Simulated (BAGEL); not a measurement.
# B3LYP/6-31G(d) (density fitting with qzvpp-jkfit, spherical functions) run of [CH6N3]+ (SMILES NC(N)=[NH2+])

Aim: the energy change on altering one bond length of [CH6N3]+ at B3LYP/6-31G* (density fitting with qzvpp-jkfit, spherical functions), from 2 runs. 

The results are computed with BAGEL 1.2.2.

1 further run of the same task is left out (set aside as unsound or not needed). Runs told in other sessions of the task aren't counted.

### Step 1. The structure to begin with

The species is [CH6N3]+ (10 atoms), meant as a singlet with charge +1. SMILES: `NC(N)=[NH2+]`. The coordinates come from a PBE0-D4/def2-TZVP relaxation. This is one conformer, not always the lowest.

Bond lengths: N1–C2 1.326 Å, C2–N3 1.326 Å, C2–N4 1.326 Å, N1–H5 1.006 Å, N1–H6 1.006 Å, N3–H7 1.006 Å, N3–H8 1.006 Å, N4–H9 1.006 Å, N4–H10 1.006 Å. Some angles: N1–C2–N3 120.0°, N1–C2–N4 120.0°, N3–C2–N4 120.0°, C2–N1–H5 121.3°, C2–N1–H6 121.3°, C2–N3–H7 121.3°, C2–N3–H8 121.3°, C2–N4–H9 121.3°, C2–N4–H10 121.3°, H5–N1–H6 117.4°.

### Step 2. The energy at B3LYP/6-31G(d) (density fitting with qzvpp-jkfit, spherical functions)

Contents of dft.json:

```json
{ "bagel": [

{
  "title": "molecule",
  "basis": "6-31gs.json",
  "df_basis": "qzvpp-jkfit",
  "angstrom": "true",
  "geometry": [
    { "atom": "N", "xyz": [   -1.113600,    0.512200,   -0.506900 ] },
    { "atom": "C", "xyz": [    0.000000,    0.000000,    0.000000 ] },
    { "atom": "N", "xyz": [    0.511300,   -1.112000,   -0.511300 ] },
    { "atom": "N", "xyz": [    0.602500,    0.600000,    1.018100 ] },
    { "atom": "H", "xyz": [   -1.667900,    0.001700,   -1.172900 ] },
    { "atom": "H", "xyz": [   -1.437300,    1.426200,   -0.240300 ] },
    { "atom": "H", "xyz": [    1.262100,   -1.600600,   -0.054200 ] },
    { "atom": "H", "xyz": [    0.163400,   -1.500200,   -1.371300 ] },
    { "atom": "H", "xyz": [    1.520100,    0.321200,    1.320500 ] },
    { "atom": "H", "xyz": [    0.159600,    1.351600,    1.518300 ] }
  ]
},
{ "title": "ks", "xc_func": "b3lyp", "charge": 1 },
{ "title": "print", "file": "orbitals.molden", "orbitals": "true" }

]}
```

The basis set 6-31G* is read from a file made from the Basis Set Exchange's data (not shown).

Command:

```
$ BAGEL_NUM_THREADS=1 BAGEL dft.json > dft.out
```

What it wrote:

```text
* using 1 threads per process

  ===============================================================
  ===============================================================

  *** Geometry ***

  { "atom" : "N", "xyz" : [     -2.104399,      0.967918,     -0.957902 ] },
  { "atom" : "C", "xyz" : [      0.000000,      0.000000,      0.000000 ] },
  { "atom" : "N", "xyz" : [      0.966217,     -2.101375,     -0.966217 ] },
  { "atom" : "N", "xyz" : [      1.138560,      1.133836,      1.923930 ] },
  { "atom" : "H", "xyz" : [     -3.151874,      0.003213,     -2.216460 ] },
  { "atom" : "H", "xyz" : [     -2.716103,      2.695127,     -0.454101 ] },
  { "atom" : "H", "xyz" : [      2.385023,     -3.024696,     -0.102423 ] },
  { "atom" : "H", "xyz" : [      0.308781,     -2.834967,     -2.591381 ] },
  { "atom" : "H", "xyz" : [      2.872573,      0.606980,      2.495383 ] },
  { "atom" : "H", "xyz" : [      0.301600,      2.554154,      2.869171 ] },

  Number of auxiliary basis functions:      414

  Since a DF basis is specified, we compute 2- and 3-index integrals:
    o Being stored without compression. Storage requirement is 0.015 GB

  Number of basis functions:       68
  Number of electrons      :       33

    * METHOD: MOLECULE                             0.11

  *** Kohn-Sham DFT ***

    * Removing 18672 points whose weight is below 1.00e-10
    * Grid points: 130388

  === Nuclear Repulsion ===
   134.1417001918

       - DIIS with orbital gradients will be used.

  === KS iteration (b3lyp / 6-31gs.json) ===
      0       -177.21369547          0.17289689           0.26
      1       -179.50886147          0.15585117           0.25
      2       -181.19460645          0.22835492           0.25
      3       -202.57901859          0.09200990           0.25
      4       -204.07702965          0.08236098           0.25
      5       -204.99329938          0.05607289           0.25
      6       -205.67563310          0.01676914           0.25
      7       -205.71137577          0.01197108           0.25
      8       -205.75373755          0.00177414           0.25
      9       -205.75469300          0.00026780           0.25
     10       -205.75470721          0.00016867           0.26
     11       -205.75471538          0.00003841           0.26
     12       -205.75471584          0.00000860           0.26
     13       -205.75471585          0.00000473           0.26
     14       -205.75471586          0.00000090           0.26
     15       -205.75471586          0.00000024           0.25
     16       -205.75471586          0.00000008           0.25
     17       -205.75471586          0.00000003           0.25
     18       -205.75471586          0.00000001           0.25
     19       -205.75471586          0.00000000           0.25
    * SCF iteration converged.

    * Permanent dipole moment:
           (    0.000395,     0.000359,    -0.000133) a.u.

    * METHOD: KS                                   5.61

    * METHOD: PRINT                                0.01

  ===============================================================
```

Run time: 6 s. Hardware: 1 thread of Intel Xeon 6975P-C (Granite Rapids), shared host; peak memory 0.41 GiB.

### Step 3. The distorted shape, same level

Contents of calc.json:

```json
{ "bagel": [

{
  "title": "molecule",
  "basis": "6-31gs.json",
  "df_basis": "qzvpp-jkfit",
  "angstrom": "true",
  "geometry": [
    { "atom": "N", "xyz": [   -0.892160,    0.136418,   -0.756988 ] },
    { "atom": "C", "xyz": [    0.221440,   -0.375782,   -0.250088 ] },
    { "atom": "N", "xyz": [    0.732740,   -1.487782,   -0.761388 ] },
    { "atom": "N", "xyz": [    0.823940,    0.224218,    0.768012 ] },
    { "atom": "H", "xyz": [   -1.446460,   -0.374082,   -1.422988 ] },
    { "atom": "H", "xyz": [   -1.215860,    1.050418,   -0.490388 ] },
    { "atom": "H", "xyz": [    1.483540,   -1.976382,   -0.304288 ] },
    { "atom": "H", "xyz": [    0.384840,   -1.875982,   -1.621388 ] },
    { "atom": "H", "xyz": [    1.741540,   -0.054582,    1.070412 ] },
    { "atom": "H", "xyz": [    0.159600,    1.351600,    1.518300 ] }
  ]
},
{
  "title": "ks",
  "xc_func": "b3lyp",
  "charge": 1
},
{
  "title": "print",
  "file": "orbitals.molden",
  "orbitals": "true"
}

]}
```

The basis set 6-31G* is read from a file made from the Basis Set Exchange's data (not shown).

Command:

```
$ BAGEL_NUM_THREADS=1 BAGEL calc.json > calc.out
```

What it wrote:

```text
* using 1 threads per process

  ===============================================================
  ===============================================================

  *** Geometry ***

  { "atom" : "N", "xyz" : [     -1.685938,      0.257793,     -1.430500 ] },
  { "atom" : "C", "xyz" : [      0.418461,     -0.710125,     -0.472598 ] },
  { "atom" : "N", "xyz" : [      1.384678,     -2.811501,     -1.438815 ] },
  { "atom" : "N", "xyz" : [      1.557021,      0.423711,      1.451332 ] },
  { "atom" : "H", "xyz" : [     -2.733413,     -0.706913,     -2.689058 ] },
  { "atom" : "H", "xyz" : [     -2.297642,      1.985002,     -0.926699 ] },
  { "atom" : "H", "xyz" : [      2.803484,     -3.734821,     -0.575021 ] },
  { "atom" : "H", "xyz" : [      0.727242,     -3.545092,     -3.063979 ] },
  { "atom" : "H", "xyz" : [      3.291034,     -0.103145,      2.022786 ] },
  { "atom" : "H", "xyz" : [      0.301600,      2.554154,      2.869171 ] },

  Number of auxiliary basis functions:      414

  Since a DF basis is specified, we compute 2- and 3-index integrals:
    o Being stored without compression. Storage requirement is 0.015 GB

  Number of basis functions:       68
  Number of electrons      :       33

    * METHOD: MOLECULE                             0.11

  *** Kohn-Sham DFT ***

    * Removing 18075 points whose weight is below 1.00e-10
    * Grid points: 130985

  === Nuclear Repulsion ===
   132.2489782320

       - DIIS with orbital gradients will be used.

  === KS iteration (b3lyp / 6-31gs.json) ===
      0       -176.44520384          0.17071077           0.26
      1       -176.85524645          0.15855989           0.25
      2       -175.55197661          0.19842122           0.25
      3       -202.16814596          0.09223185           0.25
      4       -202.91626536          0.09111070           0.25
      5       -203.95423880          0.07300553           0.26
      6       -203.98234709          0.07198357           0.25
      7       -205.22683530          0.03707161           0.25
      8       -205.64003977          0.01075596           0.25
      9       -205.66324473          0.00483061           0.25
     10       -205.66910105          0.00068269           0.25
     11       -205.66919975          0.00041012           0.25
     12       -205.66924548          0.00012554           0.25
     13       -205.66924976          0.00006061           0.25
     14       -205.66925080          0.00001980           0.25
     15       -205.66925091          0.00000373           0.26
     16       -205.66925091          0.00000281           0.26
     17       -205.66925091          0.00000055           0.27
     18       -205.66925091          0.00000070           0.26
     19       -205.66925091          0.00000010           0.26
     20       -205.66925091          0.00000006           0.26
     21       -205.66925091          0.00000001           0.26
     22       -205.66925091          0.00000001           0.26
    * SCF iteration converged.

    * Permanent dipole moment:
           (    0.072011,    -0.202319,    -0.176568) a.u.

    * METHOD: KS                                   6.38

    * METHOD: PRINT                                0.01

  ===============================================================
```

Wall time 6.9 s (1 thread of Intel Xeon 6975P-C (Granite Rapids), shared host); peak memory 0.41 GiB.

### Step 4. Results

Level: B3LYP/6-31G* (density fitting with qzvpp-jkfit, spherical functions).

```
                                                          quantity          value
                                         first shape: total energy  -205.75472 Eh
                                          first shape: HOMO energy      -13.18 eV
                                          first shape: LUMO energy       -4.58 eV
                                        first shape: HOMO–LUMO gap        8.59 eV
                                     distorted shape: total energy  -205.66925 Eh
                                      distorted shape: HOMO energy      -12.82 eV
                                      distorted shape: LUMO energy       -7.13 eV
                                    distorted shape: HOMO–LUMO gap        5.69 eV
energy change with the N4–H10 bond stretched from 1.006 to 1.508 Å       2.326 eV
```

**Reading.** With the N4–H10 bond stretched from 1.006 to 1.508 Å the energy rises by 2.33 eV (224 kJ/mol). The first shape isn't relaxed at this level, so the change isn't measured from a minimum.
